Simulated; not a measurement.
The structure below was handed to an optimiser as a first guess. CH3 (intended: SMILES [CH3]), every atom displaced at random, sigma 0.40 A.

```xyz
4

C     -0.1437    -0.2660     0.2517
H      1.0149    -0.0281    -0.2625
H     -0.2219    -1.2052    -0.4628
H     -0.6492     1.4993     0.4736
```
Charge 0, spin multiplicity 2.

Problem. What does the optimisation end at, by frozen-core CCSD(T)/def2-TZVP, unrestricted?

Solution. After 6 energy evaluations the energy has fallen by 448.1 kJ/mol and the intended bonds are there. Against the start: Newly counted as bonds: C1–H2 (1.29 → 1.08 Å), C1–H4 (1.85 → 1.08 Å). The end point (D3h): minimum.

Final geometry:
Distances (Å): C1–H2 1.081, C1–H3 1.081, C1–H4 1.081; angles (°): H2–C1–H3 120.0, H2–C1–H4 120.0, H3–C1–H4 120.0.

At the end point <S²> of the reference = 0.76. Bonds are judged by distance (1.2 times the sum of covalent radii, 1.32 for bridging hydrogen, 1.5 where pieces are held stiffly; atoms across a flat four-ring of two O, N, S or halogen bridges, and doubly bridged s-block atoms, are not joined).
